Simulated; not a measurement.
This script for a relaxed scan of one distance of CH3 (charge +1), SMILES [CH3+] with the program through its Python package holds a mistake.

`ch3.py`:
```python
# -*- coding: utf-8 -*-
import warnings

import dft as az
import numpy as np

warnings.simplefilter("ignore", az.DeckWarning)

geometry_ang = [
    ("C", (0.00042, -0.00044, -1e-05)),
    ("H", (0.27195, 0.60413, 0.88217)),
    ("H", (-1.00166, 0.10254, -0.44928)),
    ("H", (0.72929, -0.70623, -0.43289)),
]
system = az.Crystal.molecule()
for symbol, xyz in geometry_ang:
    system = system.atom(symbol, xyz)

job = system.calculation().basis(gaussian="def2-SVP").functional("HF").charge(1)
symbols = [site.symbol for site in system.cartesian_sites]
pairs = [(0, 1), (0, 2), (0, 3)]
print("held (A)   E (eV)        ", "  ".join(f"{symbols[i]}{i}-{symbols[j]}{j}" for i, j in pairs))
for length in [1.01, 1.1, 1.19, 1.32, 1.49]:
    r = job.relax(constraints=[az.DistanceConstraint((0, 3), at=length)], force_tolerance=0.02, max_steps=60).report
    xyz = np.array(r["positions_ang"])
    print(f"{length:6.2f} {r['free_energy_ev']:14.5f}  ", "  ".join(f"{np.linalg.norm(xyz[i] - xyz[j]):.3f}" for i, j in pairs))
```

```console
$ python ch3.py
held (A)   E (eV)         C0-H1  C0-H2  C0-H3
Traceback (most recent call last):
  File "ch3.py", line 24, in <module>
    r = job.relax(constraints=[az.DistanceConstraint((0, 3), at=length)], force_tolerance=0.02, max_steps=60).report
        ^^^^^^^^^^^^^^^^^^^^^^^^^^^^^^^^^^^^^^^^^^^^^^^^^^^^^^^^^^^^^^^^^^^^^^^^^^^^^^^^^^^^^^^^^^^^^^^^^^^^^^^^^^^^
AttributeError: 'Calculation' object has no attribute 'report'
$ echo $?
1
```

Why does it end like this?

The fault: the calculation is never run. Mended:

```diff
--- before
+++ after
@@ -23,3 +23,3 @@
 for length in [1.01, 1.1, 1.19, 1.32, 1.49]:
-    r = job.relax(constraints=[az.DistanceConstraint((0, 3), at=length)], force_tolerance=0.02, max_steps=60).report
+    r = job.relax(constraints=[az.DistanceConstraint((0, 3), at=length)], force_tolerance=0.02, max_steps=60).run(threads=1, pin="off").report
     xyz = np.array(r["positions_ang"])
```

With that change:

```console
$ python ch3.py
held (A)   E (eV)         C0-H1  C0-H2  C0-H3
  1.01    -1066.60231   1.089  1.089  1.010
  1.10    -1066.73924   1.089  1.089  1.100
  1.19    -1066.57659   1.089  1.089  1.190
  1.32    -1066.04779   1.090  1.090  1.320
  1.49    -1065.12720   1.090  1.090  1.490
```

Caveats:
- Total energies depend on the basis set; only differences at equal settings carry meaning.
- The energies are electronic: no zero-point or thermal terms, and the basis set is short of its limit.
- The script silences the warnings on its input, which a real study should read.
- Run time: 2.4 s on 1 thread of Arm Neoverse V2, on a shared host, peak memory 0.15 GiB.
